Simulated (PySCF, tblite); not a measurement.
# CH₄NOP, a cluster of ions as drawn: infrared bands, NMR shifts, interaction energy, core binding energies and electronic excitations, part 4 of 4

tblite 0.8.0 and PySCF 2.14.0. Atoms count from 0, parts from 1.

## (11) Interaction energy: HF/6-31+G*

The job: settings as JSON, then the geometry in Å.

```
{"job": {"kind": "inter", "xc": "HF", "basis": "6-31+G*"}, "charge": 0, "multiplicity": 1, "parts": [{"atoms": "0-4", "charge": 1, "multiplicity": 1}, {"atoms": "5-7", "charge": -1, "multiplicity": 1}]}
P     -0.008944     0.230209     0.431472
H     -0.878481    -0.606768     1.157882
H     -0.540533     1.253246    -0.376871
H      0.091489    -0.708538    -0.684773
H      1.375162     0.192685     0.688692
N     -0.140948     1.447291     1.876727
C     -0.202965     2.201594     2.800348
O     -0.265952     2.947996     3.711679
```

Level: HF/6-31+G* interaction energy, counterpoise and uncorrected, gas phase.

Log:

```text
part 1, own basis, geometry of the cluster
final grid: 33416 points
cycle   1  E = -342.6819642441  dE =  9.980e-02  |g| = 3.023e-01  |ddm| = 1.541e+00
cycle   2  E = -342.7236375410  dE = -4.167e-02  |g| = 7.100e-02  |ddm| = 4.364e-01
cycle   3  E = -342.7260629676  dE = -2.425e-03  |g| = 2.022e-02  |ddm| = 1.055e-01
cycle   4  E = -342.7263285286  dE = -2.656e-04  |g| = 3.576e-03  |ddm| = 3.850e-02
cycle   5  E = -342.7263381380  dE = -9.609e-06  |g| = 5.281e-04  |ddm| = 1.074e-02
cycle   6  E = -342.7263383548  dE = -2.167e-07  |g| = 8.160e-05  |ddm| = 1.617e-03
cycle   7  E = -342.7263383606  dE = -5.863e-09  |g| = 1.602e-05  |ddm| = 2.048e-04
cycle   8  E = -342.7263383608  dE = -2.237e-10  |g| = 1.997e-06  |ddm| = 4.367e-05
converged SCF energy = -342.7263383608

part 2, own basis, geometry of the cluster
final grid: 33408 points
cycle   1  E = -167.1338522368  dE =  4.298e-01  |g| = 6.132e-01  |ddm| = 2.041e+00
cycle   2  E = -167.1835547806  dE = -4.970e-02  |g| = 3.986e-01  |ddm| = 6.916e-01
cycle   3  E = -167.2134284214  dE = -2.987e-02  |g| = 3.824e-02  |ddm| = 2.886e-01
cycle   4  E = -167.2140638195  dE = -6.354e-04  |g| = 2.249e-02  |ddm| = 7.690e-02
cycle   5  E = -167.2141799415  dE = -1.161e-04  |g| = 4.342e-03  |ddm| = 2.332e-02
cycle   6  E = -167.2141913298  dE = -1.139e-05  |g| = 1.401e-03  |ddm| = 1.121e-02
cycle   7  E = -167.2141922617  dE = -9.319e-07  |g| = 3.275e-04  |ddm| = 3.651e-03
cycle   8  E = -167.2141923046  dE = -4.291e-08  |g| = 8.841e-05  |ddm| = 5.728e-04
cycle   9  E = -167.2141923086  dE = -4.015e-09  |g| = 1.426e-05  |ddm| = 1.813e-04
cycle  10  E = -167.2141923087  dE = -1.063e-10  |g| = 2.763e-06  |ddm| = 3.340e-05
converged SCF energy = -167.2141923087

part 1, own basis, relaxed alone
final grid: 33416 points
cycle   1  E = -342.7124783285  dE =  8.955e-02  |g| = 3.076e-01  |ddm| = 1.540e+00
cycle   2  E = -342.7558758160  dE = -4.340e-02  |g| = 7.080e-02  |ddm| = 4.294e-01
cycle   3  E = -342.7584045618  dE = -2.529e-03  |g| = 2.022e-02  |ddm| = 1.034e-01
cycle   4  E = -342.7586817103  dE = -2.771e-04  |g| = 3.507e-03  |ddm| = 4.131e-02
cycle   5  E = -342.7586904025  dE = -8.692e-06  |g| = 3.421e-04  |ddm| = 1.184e-02
cycle   6  E = -342.7586904888  dE = -8.630e-08  |g| = 2.963e-05  |ddm| = 1.352e-03
cycle   7  E = -342.7586904893  dE = -5.133e-10  |g| = 1.456e-06  |ddm| = 8.584e-05
converged SCF energy = -342.7586904893

part 2, own basis, relaxed alone
final grid: 33408 points
cycle   1  E = -167.1328376401  dE =  3.200e-01  |g| = 6.223e-01  |ddm| = 1.996e+00
cycle   2  E = -167.1820622365  dE = -4.922e-02  |g| = 4.182e-01  |ddm| = 6.935e-01
cycle   3  E = -167.2150034968  dE = -3.294e-02  |g| = 3.710e-02  |ddm| = 2.920e-01
cycle   4  E = -167.2157205942  dE = -7.171e-04  |g| = 1.432e-02  |ddm| = 8.301e-02
cycle   5  E = -167.2157727125  dE = -5.212e-05  |g| = 5.454e-03  |ddm| = 1.995e-02
cycle   6  E = -167.2157858306  dE = -1.312e-05  |g| = 1.605e-03  |ddm| = 9.774e-03
cycle   7  E = -167.2157869550  dE = -1.124e-06  |g| = 3.100e-04  |ddm| = 3.987e-03
cycle   8  E = -167.2157869978  dE = -4.287e-08  |g| = 9.600e-05  |ddm| = 5.307e-04
cycle   9  E = -167.2157870027  dE = -4.859e-09  |g| = 1.760e-05  |ddm| = 1.839e-04
cycle  10  E = -167.2157870029  dE = -1.666e-10  |g| = 3.583e-06  |ddm| = 3.741e-05
converged SCF energy = -167.2157870029

cluster
final grid: 7344 points
cycle   1  E = -510.1395489535  dE = -1.479e-01  |g| = 1.917e-01  |ddm| = 1.630e+00
cycle   2  E = -510.1582211532  dE = -1.867e-02  |g| = 9.683e-02  |ddm| = 4.297e-01
cycle   3  E = -510.1617688515  dE = -3.548e-03  |g| = 5.435e-02  |ddm| = 1.670e-01
cycle   4  E = -510.1631515588  dE = -1.383e-03  |g| = 1.177e-02  |ddm| = 1.552e-01
cycle   5  E = -510.1632111304  dE = -5.957e-05  |g| = 3.501e-03  |ddm| = 3.122e-02
cycle   6  E = -510.1632168572  dE = -5.727e-06  |g| = 1.169e-03  |ddm| = 1.274e-02
cycle   7  E = -510.1632173330  dE = -4.757e-07  |g| = 2.303e-04  |ddm| = 2.426e-03
cycle   8  E = -510.1632173718  dE = -3.883e-08  |g| = 4.258e-05  |ddm| = 6.480e-04
cycle   9  E = -510.1632173734  dE = -1.613e-09  |g| = 8.896e-06  |ddm| = 1.653e-04
cycle  10  E = -510.1632173735  dE = -6.901e-11  |g| = 2.083e-06  |ddm| = 3.667e-05
converged SCF energy = -510.1632173735

part 1 in the basis of the cluster
final grid: 7344 points
cycle   1  E = -342.7278261662  dE = -1.489e-03  |g| = 1.024e-02  |ddm| = 6.314e-01
cycle   2  E = -342.7278739166  dE = -4.775e-05  |g| = 2.101e-03  |ddm| = 9.636e-02
cycle   3  E = -342.7278764325  dE = -2.516e-06  |g| = 2.378e-04  |ddm| = 1.973e-02
cycle   4  E = -342.7278764752  dE = -4.268e-08  |g| = 4.131e-05  |ddm| = 7.624e-04
cycle   5  E = -342.7278764766  dE = -1.410e-09  |g| = 9.715e-06  |ddm| = 1.222e-04
cycle   6  E = -342.7278764767  dE = -7.060e-11  |g| = 1.426e-06  |ddm| = 3.595e-05
converged SCF energy = -342.7278764767

part 2 in the basis of the cluster
final grid: 7344 points
cycle   1  E = -167.2148722329  dE = -6.710e-04  |g| = 5.834e-03  |ddm| = 2.625e-01
cycle   2  E = -167.2148904287  dE = -1.820e-05  |g| = 1.178e-03  |ddm| = 3.029e-02
cycle   3  E = -167.2148914439  dE = -1.015e-06  |g| = 3.667e-04  |ddm| = 6.943e-03
cycle   4  E = -167.2148914790  dE = -3.509e-08  |g| = 9.553e-05  |ddm| = 6.880e-04
cycle   5  E = -167.2148914829  dE = -3.889e-09  |g| = 2.865e-05  |ddm| = 2.840e-04
cycle   6  E = -167.2148914831  dE = -2.449e-10  |g| = 1.064e-05  |ddm| = 4.311e-05
converged SCF energy = -167.2148914831

Interaction energy (kcal/mol)
  counterpoise     -138.334
  uncorrected      -139.733
  dispersion part     0.000
  deformation        21.302
  binding          -117.032

Decomposition of the uncorrected value (kcal/mol)
  electrostatic    -222.620
  Pauli             190.577
  orbital          -107.691
  dispersion          0.000

Charge of each part in the cluster: 0.709 -0.709
```

Wall time 1.2 s (1 thread of Arm Neoverse V1, shared host); peak memory 0.37 GiB.

In short: -138.3 kcal/mol with counterpoise, basis-set superposition error 1.40.

At this geometry P0 and N5 of different parts are bonded (1.89 Å), so this energy is mostly that of cutting a chemical bond between strained fragments, not an intermolecular interaction.

## (12) Interaction energy: r2SCAN-D4/cc-pVTZ

The job: settings as JSON, then the geometry in Å.

```
{"job": {"kind": "inter", "xc": "r2SCAN", "basis": "cc-pVTZ", "disp": "d4"}, "charge": 0, "multiplicity": 1, "parts": [{"atoms": "0-4", "charge": 1, "multiplicity": 1}, {"atoms": "5-7", "charge": -1, "multiplicity": 1}]}
P     -0.008944     0.230209     0.431472
H     -0.878481    -0.606768     1.157882
H     -0.540533     1.253246    -0.376871
H      0.091489    -0.708538    -0.684773
H      1.375162     0.192685     0.688692
N     -0.140948     1.447291     1.876727
C     -0.202965     2.201594     2.800348
O     -0.265952     2.947996     3.711679
```

Method: r2SCAN-D4/cc-pVTZ interaction energy, counterpoise and uncorrected, gas phase.

Log:

```text
part 1, own basis, geometry of the cluster
coarse grid: 16304 points
cycle   1  E = -343.3954902546  dE =  1.662e-01  |g| = 1.837e-01  |ddm| = 3.475e+00
cycle   2  E = -343.3973777152  dE = -1.887e-03  |g| = 1.765e-01  |ddm| = 7.036e-01
cycle   3  E = -343.4066245087  dE = -9.247e-03  |g| = 1.809e-02  |ddm| = 3.421e-01
cycle   4  E = -343.4067343578  dE = -1.098e-04  |g| = 6.604e-03  |ddm| = 5.929e-02
cycle   5  E = -343.4067511980  dE = -1.684e-05  |g| = 9.891e-04  |ddm| = 1.287e-02
cycle   6  E = -343.4067515471  dE = -3.491e-07  |g| = 8.184e-05  |ddm| = 2.054e-03
final grid: 33416 points
cycle   7  E = -343.4065278461  dE = -1.342e-07  |g| = 3.997e-04  |ddm| = 2.383e-03
cycle   8  E = -343.4065278520  dE = -5.862e-09  |g| = 2.044e-04  |ddm| = 5.875e-04
cycle   9  E = -343.4065278580  dE = -5.970e-09  |g| = 4.950e-05  |ddm| = 3.421e-04
cycle  10  E = -343.4065278588  dE = -8.516e-10  |g| = 5.323e-06  |ddm| = 1.089e-04
converged SCF energy = -343.4065278588

part 2, own basis, geometry of the cluster
coarse grid: 15480 points
cycle   1  E = -167.9657976441  dE =  4.517e-01  |g| = 8.143e-01  |ddm| = 3.855e+00
cycle   2  E = -167.7917436934  dE =  1.741e-01  |g| = 1.295e+00  |ddm| = 3.014e+00
cycle   3  E = -168.0911460224  dE = -2.994e-01  |g| = 1.530e-01  |ddm| = 1.738e+00
cycle   4  E = -168.0955894251  dE = -4.443e-03  |g| = 5.723e-02  |ddm| = 2.457e-01
cycle   5  E = -168.0955342162  dE =  5.521e-05  |g| = 5.651e-02  |ddm| = 1.164e-01
cycle   6  E = -168.0962348754  dE = -7.007e-04  |g| = 3.793e-03  |ddm| = 6.161e-02
cycle   7  E = -168.0962378291  dE = -2.954e-06  |g| = 4.755e-04  |ddm| = 4.746e-03
final grid: 33408 points
cycle   8  E = -168.0968510204  dE = -4.861e-07  |g| = 2.204e-03  |ddm| = 7.034e-03
cycle   9  E = -168.0968472577  dE =  3.763e-06  |g| = 4.712e-03  |ddm| = 8.099e-03
cycle  10  E = -168.0968515995  dE = -4.342e-06  |g| = 1.261e-03  |ddm| = 5.990e-03
cycle  11  E = -168.0968519013  dE = -3.018e-07  |g| = 2.125e-04  |ddm| = 1.420e-03
cycle  12  E = -168.0968519101  dE = -8.780e-09  |g| = 2.650e-05  |ddm| = 2.498e-04
cycle  13  E = -168.0968519103  dE = -1.501e-10  |g| = 2.926e-06  |ddm| = 4.651e-05
converged SCF energy = -168.0968519103

part 1, own basis, relaxed alone
coarse grid: 16304 points
cycle   1  E = -343.4212511294  dE =  1.533e-01  |g| = 1.706e-01  |ddm| = 3.524e+00
cycle   2  E = -343.4257377966  dE = -4.487e-03  |g| = 1.381e-01  |ddm| = 5.767e-01
cycle   3  E = -343.4304066079  dE = -4.669e-03  |g| = 9.767e-03  |ddm| = 2.366e-01
cycle   4  E = -343.4304277859  dE = -2.118e-05  |g| = 5.853e-04  |ddm| = 3.501e-02
cycle   5  E = -343.4304279506  dE = -1.648e-07  |g| = 4.699e-05  |ddm| = 2.221e-03
final grid: 33416 points
cycle   6  E = -343.4301978849  dE = -1.454e-07  |g| = 2.926e-04  |ddm| = 3.006e-03
cycle   7  E = -343.4301978901  dE = -5.160e-09  |g| = 8.434e-05  |ddm| = 5.223e-04
cycle   8  E = -343.4301978907  dE = -6.093e-10  |g| = 1.255e-05  |ddm| = 1.176e-04
converged SCF energy = -343.4301978907

part 2, own basis, relaxed alone
coarse grid: 15480 points
cycle   1  E = -167.9681982675  dE =  3.826e-01  |g| = 8.171e-01  |ddm| = 3.774e+00
cycle   2  E = -167.7467746625  dE =  2.214e-01  |g| = 1.389e+00  |ddm| = 2.977e+00
cycle   3  E = -168.0884893547  dE = -3.417e-01  |g| = 2.209e-01  |ddm| = 1.751e+00
cycle   4  E = -168.0960409829  dE = -7.552e-03  |g| = 1.241e-01  |ddm| = 3.611e-01
cycle   5  E = -168.0989113430  dE = -2.870e-03  |g| = 3.962e-02  |ddm| = 1.695e-01
cycle   6  E = -168.0992650966  dE = -3.538e-04  |g| = 4.440e-03  |ddm| = 4.735e-02
cycle   7  E = -168.0992692523  dE = -4.156e-06  |g| = 4.883e-04  |ddm| = 5.400e-03
final grid: 33408 points
cycle   8  E = -168.0998818671  dE = -4.806e-07  |g| = 2.275e-03  |ddm| = 6.965e-03
cycle   9  E = -168.0998782787  dE =  3.588e-06  |g| = 4.694e-03  |ddm| = 8.068e-03
cycle  10  E = -168.0998824837  dE = -4.205e-06  |g| = 1.241e-03  |ddm| = 5.917e-03
cycle  11  E = -168.0998827807  dE = -2.969e-07  |g| = 2.556e-04  |ddm| = 1.432e-03
cycle  12  E = -168.0998827937  dE = -1.301e-08  |g| = 2.690e-05  |ddm| = 2.923e-04
cycle  13  E = -168.0998827938  dE = -1.562e-10  |g| = 3.103e-06  |ddm| = 4.735e-05
converged SCF energy = -168.0998827938

cluster
final grid: 66824 points
cycle   1  E = -511.6706424564  dE = -1.108e-01  |g| = 4.893e-01  |ddm| = 3.042e+00
cycle   2  E = -511.4129979022  dE =  2.576e-01  |g| = 1.227e+00  |ddm| = 2.130e+00
cycle   3  E = -511.7306349167  dE = -3.176e-01  |g| = 2.896e-01  |ddm| = 1.429e+00
cycle   4  E = -511.7483802326  dE = -1.775e-02  |g| = 7.595e-02  |ddm| = 4.226e-01
cycle   5  E = -511.7496367911  dE = -1.257e-03  |g| = 2.217e-02  |ddm| = 9.345e-02
cycle   6  E = -511.7497204612  dE = -8.367e-05  |g| = 7.058e-03  |ddm| = 2.897e-02
cycle   7  E = -511.7497294291  dE = -8.968e-06  |g| = 8.995e-04  |ddm| = 8.044e-03
cycle   8  E = -511.7497296032  dE = -1.741e-07  |g| = 2.864e-04  |ddm| = 1.758e-03
cycle   9  E = -511.7497296249  dE = -2.168e-08  |g| = 3.085e-05  |ddm| = 5.034e-04
cycle  10  E = -511.7497296251  dE = -2.237e-10  |g| = 3.901e-06  |ddm| = 6.617e-05
converged SCF energy = -511.7497296251

part 1 in the basis of the cluster
final grid: 66824 points
cycle   1  E = -343.4067477773  dE = -2.254e-04  |g| = 1.697e-03  |ddm| = 2.349e-01
cycle   2  E = -343.4067484011  dE = -6.238e-07  |g| = 2.926e-04  |ddm| = 1.213e-02
cycle   3  E = -343.4067484120  dE = -1.084e-08  |g| = 1.508e-04  |ddm| = 1.272e-03
cycle   4  E = -343.4067484163  dE = -4.368e-09  |g| = 2.247e-05  |ddm| = 2.692e-04
cycle   5  E = -343.4067484165  dE = -1.507e-10  |g| = 5.725e-06  |ddm| = 6.053e-05
converged SCF energy = -343.4067484165

part 2 in the basis of the cluster
final grid: 66824 points
cycle   1  E = -168.1003927344  dE = -3.544e-03  |g| = 1.778e-02  |ddm| = 9.244e-01
cycle   2  E = -168.1003234437  dE =  6.929e-05  |g| = 2.831e-02  |ddm| = 6.702e-02
cycle   3  E = -168.1004527190  dE = -1.293e-04  |g| = 1.423e-02  |ddm| = 4.129e-02
cycle   4  E = -168.1004951905  dE = -4.247e-05  |g| = 2.536e-03  |ddm| = 1.686e-02
cycle   5  E = -168.1004960483  dE = -8.578e-07  |g| = 1.424e-03  |ddm| = 4.705e-03
cycle   6  E = -168.1004964415  dE = -3.932e-07  |g| = 1.404e-04  |ddm| = 1.619e-03
cycle   7  E = -168.1004964459  dE = -4.360e-09  |g| = 1.602e-05  |ddm| = 1.740e-04
cycle   8  E = -168.1004964459  dE = -6.526e-11  |g| = 1.836e-06  |ddm| = 2.480e-05
converged SCF energy = -168.1004964459

Interaction energy (kcal/mol)
  counterpoise     -152.629
  uncorrected      -155.059
  dispersion part    -0.467
  deformation        16.754
  binding          -135.875

Decomposition of the uncorrected value (kcal/mol)
  electrostatic    -218.627
  Pauli             183.213
  orbital          -119.179
  dispersion         -0.467

Charge of each part in the cluster: 0.657 -0.657
```

Wall time 34 s (1 thread of Arm Neoverse V1, shared host); peak memory 0.53 GiB.

In short: -152.6 kcal/mol with counterpoise, basis-set superposition error 2.43.

At this geometry P0 and N5 of different parts are bonded (1.89 Å), so this energy is that of a chemical bond rather than of a weak contact.

## (13) Side by side

Energies in kcal/mol, with wall time:

| run | counterpoise | BSSE | electrostatic | Pauli | orbital | dispersion | time |
| --- | --- | --- | --- | --- | --- | --- | --- |
| PBE0-D3(BJ)/def2-TZVPD | -153.8 | 0.54 | -216.3 | 186.0 | -122.7 | -1.39 | 18 s |
| BLYP-D3(BJ)/def2-TZVPD | -149.7 | 0.80 | -220.6 | 199.7 | -126.3 | -3.27 | 20 s |
| HF/6-31+G* | -138.3 | 1.40 | -222.6 | 190.6 | -107.7 | – | 1.2 s |
| r2SCAN-D4/cc-pVTZ | -152.6 | 2.43 | -218.6 | 183.2 | -119.2 | -0.47 | 34 s |

## (14) What came out

This closing draws on all 4 parts.

| quantity | value |
| --- | --- |
| binding energy (GFN2-xTB) | -169.3 kcal/mol (rough: tight binding is poor for bare ions) |
| strongest single infrared mode (GFN2-xTB) | 2498 cm⁻¹ |
| point group | C3v |
| rotational constants (main isotopes) | 84.44, 2.11, 2.11 GHz |
| shieldings of C, H, P, N, O (PBE0/pcSseg-1, a mean where the table joins atoms) | C6 74.7, H1 24.1, H3 27.2, P0 563.4, N5 161.8, O7 237.2 ppm |
| largest proton shift on binding | H3, -2.10 ppm |
| interaction energy, counterpoise (PBE0-D3(BJ)/def2-TZVPD) | -153.8 kcal/mol |
| superposition error | 0.54 kcal/mol |
| binding energy (with deformation) | -136.9 kcal/mol |
| ΔG of binding, 298 K, 1 atm (xTB thermal terms) | -125.4 kcal/mol |
| P2p binding energies, SCAN/pcX-2 | P0 139.61 eV |
| N1s binding energies, SCAN/pcX-2 | N5 404.08 eV |
| C1s binding energies, SCAN/pcX-2 | C6 293.63 eV |
| lowest singlet (PBE0/def2-SVPD) | 6.06 eV (205 nm), f = 0.000 |
| brightest single state of those computed | state 6, 6.77 eV, f = 0.033 |
| lowest triplet | 5.92 eV |
| strongest single infrared mode (PBE0-D3(BJ)/def2-SVPD) | 2422 cm⁻¹ |
| range of the interaction energy over the runs of this table | -153.8 to -138.3 kcal/mol |

New bonds formed on relaxing, so the results belong to the rearranged structure. At its xTB geometry the search ends with the contact P0···N5 (bond, 1.79 Å); 4 starts can't prove it the lowest minimum. A later relaxation moves these distances. No mode is imaginary at GFN2-xTB; the softest lies at 63 cm⁻¹. Relaxing lowered the energy by 0.157 eV in 5 steps; the close pair that moved most is P0–N5, from 1.806 to 1.894 Å. At PBE0/pcSseg-1: The largest span, 309 ppm, is at C6, where the paramagnetic term is -184 ppm. On binding (GIAO PBE0/pcSseg-1 NMR shielding, non-relativistic, gas phase), H3 moves most among the protons, 2.10 ppm upfield. At this geometry P0 and N5 of different parts are bonded (1.89 Å), so this energy is that of a chemical bond rather than of a weak contact. With harmonic xTB thermal terms the free energy of binding in the gas phase is about -125.4 kcal/mol; soft modes make that rough. The lowest singlet, at 6.06 eV, is HOMO→LUMO 0.94 and is dark; of the 6 states computed, the strongest absorption comes from state 6 at 6.77 eV (the last computed, so partners may be missing). The lowest triplet lies 0.14 eV below the lowest singlet (triplets in Tamm-Dancoff, singlets in full TDDFT). At PBE0-D3(BJ)/def2-SVPD the lowest mode is imaginary (103i cm⁻¹), so the geometry is not a minimum there. At this geometry P0 and N5 of different parts are bonded (1.89 Å), so this energy is mostly that of cutting a chemical bond between strained fragments, not an intermolecular interaction. The interaction energy runs from -153.8 (PBE0-D3(BJ)/def2-TZVPD) to -138.3 kcal/mol (HF/6-31+G*). Some runs hold a dispersion term and some don't.
